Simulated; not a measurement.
System: C2H10Si2 (charge 0, singlet). SMILES: [SiH3]CC[SiH3]
Structure (B3LYP-D3(BJ)/def2-TZVP minimum search):
```xyz
14

Si     2.1730    -0.4399    -0.6001
C      0.3460     0.0043    -0.6891
C     -0.3460    -0.0043     0.6891
Si    -2.1730     0.4399     0.6001
H      2.8857     0.5271     0.2714
H      2.7985    -0.4196    -1.9456
H      2.3350    -1.7960    -0.0196
H      0.2507     0.9895    -1.1562
H     -0.1491    -0.6974    -1.3675
H     -0.2507    -0.9895     1.1562
H      0.1491     0.6974     1.3675
H     -2.3350     1.7960     0.0196
H     -2.7985     0.4196     1.9456
H     -2.8857    -0.5271    -0.2714
```


Property: enthalpy of formation at 298 K (from the atomisation energy, B3LYP-D3(BJ)/def2-TZVP harmonic zero-point and thermal terms from the program, and the atoms' enthalpies of formation in the G2/97 table, which holds older values for B and Si; no spin-orbit terms, and no core term in the frozen-core levels), in kcal/mol. Valence correlation only, unless marked. UHF or UKS for open shells. Spin-orbit coupling is left out. No relativistic terms. The coupled-cluster limit lacks core correlation, which all-electron functionals hold. CBS marks a two-point X^-3 extrapolation of the correlation energy; Hartree-Fock from the larger set.

```tsv
level	program	enthalpy of formation at 298 K (kcal/mol)
BLYP-D3(BJ)/def2-TZVPD	unnamed code + dftd3	12.8
r2SCAN-D3(BJ)/def2-TZVPD	unnamed code + dftd3	1.9
```

**Question.** What does CCSD(T)/CBS(aug-cc-pV(T+d)Z,aug-cc-pV(Q+d)Z) give?

**Answer.** -0.5 kcal/mol
